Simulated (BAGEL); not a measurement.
# One shape, several levels: SiH3O2 (SMILES O[SiH]O)

Aim: a comparison of 3 runs (UHF/STO-3G, UHF/3-21G, UHF/def2-TZVP) of SiH3O2. 

The calculation is run with BAGEL 1.2.2.

13 further runs of the same task are left out: 13 set aside as unsound or not needed.

**1. The structure to begin with**

SiH3O2: 6 atoms, total charge 0, spin state doublet. As SMILES, `O[SiH]O`. One bond was lengthened or shortened from a relaxed shape.

Bond lengths: O1–Si2 1.652 Å, Si2–O3 1.887 Å, O1–H4 0.958 Å, Si2–H5 1.496 Å, O3–H6 0.959 Å. Angles: O1–Si2–O3 107.5°, O1–Si2–H5 112.0°, O3–Si2–H5 104.2°, Si2–O1–H4 117.1°, Si2–O3–H6 117.2°.

**2. A single-point energy at UHF/STO-3G (density fitting with qzvpp-jkfit) (run 1)**

Contents of hf.json:

```json
{ "bagel" : [

{
  "title" : "molecule",
  "basis" : "sto-3g",
  "df_basis" : "qzvpp-jkfit",
  "angstrom" : true,
  "geometry" : [
    { "atom" : "O", "xyz" : [      -1.293016,      -0.469155,      -0.422702 ] },
    { "atom" : "Si", "xyz" : [       0.252084,       0.057545,      -0.677302 ] },
    { "atom" : "O", "xyz" : [       1.071000,       0.255000,       1.010900 ] },
    { "atom" : "H", "xyz" : [      -1.732116,      -0.904755,      -1.154902 ] },
    { "atom" : "H", "xyz" : [       0.286984,       1.433545,      -1.264002 ] },
    { "atom" : "H", "xyz" : [       0.987700,      -0.475200,       1.627200 ] }
  ]
},

{ "title" : "uhf", "nopen" : 1 },

{ "title" : "print", "file" : "orbitals.molden", "orbitals" : true }

]}
```

Command:

```console
$ BAGEL_NUM_THREADS=1 BAGEL hf.json > hf.out
```

Log:

```text
* using 1 threads per process

  ===============================================================
  ===============================================================

  *** Geometry ***

  { "atom" : "O", "xyz" : [     -2.443446,     -0.886574,     -0.798791 ] },
  { "atom" : "Si", "xyz" : [      0.476370,      0.108744,     -1.279915 ] },
  { "atom" : "O", "xyz" : [      2.023897,      0.481880,      1.910324 ] },
  { "atom" : "H", "xyz" : [     -3.273225,     -1.709739,     -2.182448 ] },
  { "atom" : "H", "xyz" : [      0.542321,      2.709007,     -2.388618 ] },
  { "atom" : "H", "xyz" : [      1.866482,     -0.897998,      3.074962 ] },

  Number of auxiliary basis functions:      336

  Since a DF basis is specified, we compute 2- and 3-index integrals:
    o Being stored without compression. Storage requirement is 0.001 GB

  Number of basis functions:       22
  Number of electrons      :       33

    * METHOD: MOLECULE                             0.06

  *** Open-shell HF ***

  === Nuclear Repulsion ===
   105.3659197903

      * DIIS with orbital gradients will be used.

  === UHF iteration (sto-3g) ===
      0       -434.84343881          0.05129589           0.01
      1       -434.95284958          0.01633340           0.01
      2       -434.96495252          0.00506583           0.01
[... 15 lines of this table left out ...]
     18       -434.96709512          0.00000001           0.01
    * SCF iteration converged.

    * S^2 (UHF) is 0.7588

    * Permanent dipole moment:
           (    0.114781,     0.726311,     0.847573) a.u.

    * METHOD: UHF                                  0.23

    * METHOD: PRINT                                0.00

  ===============================================================
```

It took 0.44 s on 1 thread of Arm Neoverse V2, shared host.

**3. The energy at UHF/3-21G (density fitting with qzvpp-jkfit) (run 2)**

Contents of input.json:

```json
{ "bagel": [

{
  "title": "molecule",
  "basis": "3-21g",
  "df_basis": "qzvpp-jkfit",
  "angstrom": true,
  "geometry": [
    { "atom": "O", "xyz": [      -1.293016,      -0.469155,      -0.422702 ] },
    { "atom": "Si", "xyz": [       0.252084,       0.057545,      -0.677302 ] },
    { "atom": "O", "xyz": [       1.071000,       0.255000,       1.010900 ] },
    { "atom": "H", "xyz": [      -1.732116,      -0.904755,      -1.154902 ] },
    { "atom": "H", "xyz": [       0.286984,       1.433545,      -1.264002 ] },
    { "atom": "H", "xyz": [       0.987700,      -0.475200,       1.627200 ] }
  ]
},

{
  "title": "uhf",
  "nopen": 1
},

{
  "title": "print",
  "file": "orbitals.molden",
  "orbitals": true
}

]}
```

Command:

```console
$ BAGEL_NUM_THREADS=1 BAGEL input.json > input.out
```

Log:

```text
* using 1 threads per process

  ===============================================================
  ===============================================================

  *** Geometry ***

  { "atom" : "O", "xyz" : [     -2.443446,     -0.886574,     -0.798791 ] },
  { "atom" : "Si", "xyz" : [      0.476370,      0.108744,     -1.279915 ] },
  { "atom" : "O", "xyz" : [      2.023897,      0.481880,      1.910324 ] },
  { "atom" : "H", "xyz" : [     -3.273225,     -1.709739,     -2.182448 ] },
  { "atom" : "H", "xyz" : [      0.542321,      2.709007,     -2.388618 ] },
  { "atom" : "H", "xyz" : [      1.866482,     -0.897998,      3.074962 ] },

  Number of auxiliary basis functions:      336

  Since a DF basis is specified, we compute 2- and 3-index integrals:
    o Being stored without compression. Storage requirement is 0.004 GB

  Number of basis functions:       37
  Number of electrons      :       33

    * METHOD: MOLECULE                             0.06

  *** Open-shell HF ***

  === Nuclear Repulsion ===
   105.3659197903

      * DIIS with orbital gradients will be used.

  === UHF iteration (3-21g) ===
      0       -437.83204877          0.08787153           0.02
      1       -437.96658826          0.05624040           0.02
      2       -438.01406490          0.03650192           0.02
[... 16 lines of this table left out ...]
     19       -438.04436976          0.00000001           0.02
    * SCF iteration converged.

    * S^2 (UHF) is 0.7555

    * Permanent dipole moment:
           (    0.265651,     0.975721,     1.021727) a.u.

    * METHOD: UHF                                  0.39

    * METHOD: PRINT                                0.00

  ===============================================================
```

Wall time 0.62 s (1 thread of Arm Neoverse V2, shared host).

**4. The energy at UHF/def2-TZVP (density fitting with qzvpp-jkfit) (run 3)**

Contents of calc.json:

```json
{ "bagel" : [

{
  "title" : "molecule",
  "basis" : "def2-tzvp.json",
  "df_basis" : "qzvpp-jkfit",
  "angstrom" : true,
  "geometry" : [
    { "atom" : "O", "xyz" : [      -1.293016,      -0.469155,      -0.422702 ] },
    { "atom" : "Si", "xyz" : [       0.252084,       0.057545,      -0.677302 ] },
    { "atom" : "O", "xyz" : [       1.071000,       0.255000,       1.010900 ] },
    { "atom" : "H", "xyz" : [      -1.732116,      -0.904755,      -1.154902 ] },
    { "atom" : "H", "xyz" : [       0.286984,       1.433545,      -1.264002 ] },
    { "atom" : "H", "xyz" : [       0.987700,      -0.475200,       1.627200 ] }
  ]
},

{ "title" : "uhf", "nopen" : 1 },

{ "title" : "print", "file" : "orbitals.molden", "orbitals" : true }

]}
```

The basis set def2-TZVP is read from a file made from the Basis Set Exchange's data (not shown).

Command:

```console
$ BAGEL_NUM_THREADS=1 BAGEL calc.json > calc.out
```

Log:

```text
* using 1 threads per process

  ===============================================================
  ===============================================================

  *** Geometry ***

  { "atom" : "O", "xyz" : [     -2.443446,     -0.886574,     -0.798791 ] },
  { "atom" : "Si", "xyz" : [      0.476370,      0.108744,     -1.279915 ] },
  { "atom" : "O", "xyz" : [      2.023897,      0.481880,      1.910324 ] },
  { "atom" : "H", "xyz" : [     -3.273225,     -1.709739,     -2.182448 ] },
  { "atom" : "H", "xyz" : [      0.542321,      2.709007,     -2.388618 ] },
  { "atom" : "H", "xyz" : [      1.866482,     -0.897998,      3.074962 ] },

  Number of auxiliary basis functions:      336

  Since a DF basis is specified, we compute 2- and 3-index integrals:
    o Being stored without compression. Storage requirement is 0.037 GB

  Number of basis functions:      117
  Number of electrons      :       33

    * METHOD: MOLECULE                             0.13

  *** Open-shell HF ***

  === Nuclear Repulsion ===
   105.3659197903

      * DIIS with orbital gradients will be used.

  === UHF iteration (def2-tzvp.json) ===
      0       -440.06890813          0.06009772           0.07
      1       -440.25748685          0.04808252           0.08
      2       -440.37893612          0.03540047           0.08
[... 15 lines of this table left out ...]
     18       -440.51129412          0.00000001           0.08
    * SCF iteration converged.

    * S^2 (UHF) is 0.7559

    * Permanent dipole moment:
           (    0.445378,     0.749307,     0.859777) a.u.

    * METHOD: UHF                                  1.59

    * METHOD: PRINT                                0.02

  ===============================================================
```

It took 1.9 s on 1 thread of Arm Neoverse V2, shared host; peak memory 0.11 GiB.

**5. The series**

| run | level | energy (Eh) | dipole moment (D) | ⟨S²⟩ | wall time |
| --- | --- | --- | --- | --- | --- |
| 1 | UHF/STO-3G (density fitting with qzvpp-jkfit) | -434.967095 | 2.85 | 0.759 | 0.44 s |
| 2 | UHF/3-21G (density fitting with qzvpp-jkfit) | -438.044370 | 3.65 | 0.755 | 0.62 s |
| 3 | UHF/def2-TZVP (density fitting with qzvpp-jkfit) | -440.511294 | 3.11 | 0.756 | 1.9 s |

**6. Summary of results**

```
            quantity          value
 run 3: total energy  -440.51129 Eh
run 3: dipole moment         3.11 D
         run 3: ⟨S²⟩          0.756
```

The dipole moment (its size) runs from 2.85 D (UHF/STO-3G) to 3.65 D (UHF/3-21G). In run 1 the basis is minimal, so the values are rough. All runs together took 3 s, the longest 1.9 s.
